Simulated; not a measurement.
C5H5F, SMILES CC1=CC/1=C/F, a comparison of dispersion corrections

Run with an electronic-structure code, Python API.

`disp_c5h5f.py`
```python
from dataclasses import dataclass

import dft as az
from ase import Atoms


@dataclass
class RunConfig:
    basis: str = "def2-SVP"


cfg = RunConfig()


def main() -> None:
    atoms = Atoms(["C", "C", "C", "C", "C", "F", "H", "H", "H", "H", "H"], positions=[
        (-1.7494, -0.2303, -0.0585),
        (-0.4362, 0.3552, 0.0469),
        (0.3571, 1.3969, 0.2133),
        (0.9256, 0.1463, 0.0346),
        (1.9677, -0.6375, -0.0679),
        (1.8465, -1.9627, -0.2672),
        (-1.882, -0.7181, -1.0289),
        (-1.9063, -0.9794, 0.7234),
        (-2.5273, 0.5323, 0.0445),
        (0.4005, 2.4389, 0.3693),
        (3.0039, -0.3415, -0.0094),
    ])
    geometry = az.Crystal.molecule_from_ase(atoms)

    model = geometry.calculation().basis(gaussian=cfg.basis)
    for name in ["pbe0", "b3lyp"]:
        for correction in ("d3bj", "d4"):
            report = model.functional(name, dispersion=correction).run().report
            print(f"{name:8s} {correction:5s} total {report['free_energy_ev']:.5f} eV, of which dispersion {1000 * report['dispersion']['energy']['ev']:.2f} meV")


if __name__ == "__main__":
    main()
```

Output of `python disp_c5h5f.py`:
```text
pbe0     d3bj  total -7965.12724 eV, of which dispersion -182.47 meV
pbe0     d4    total -7965.12005 eV, of which dispersion -175.27 meV
b3lyp    d3bj  total -7974.16094 eV, of which dispersion -362.71 meV
b3lyp    d4    total -7974.13026 eV, of which dispersion -332.03 meV
```

Caveats:
- Total energies depend on the basis set; only differences at equal settings carry meaning.
- The geometry is a force-field or estimated start, not a minimum of this method, and the basis set is short of its limit. D4 holds the three-body term, and d3bj doesn't.
- b3lyp holds the VWN-RPA fit, as in Gaussian; the form of ORCA and Turbomole is b3lyp5.
- Wall time of the script: 19 s on 1 thread of Intel(R) Xeon(R) Platinum 8259CL CPU @ 2.50GHz (Skylake/Cascade Lake), with other jobs on the host, peak memory 0.28 GiB.
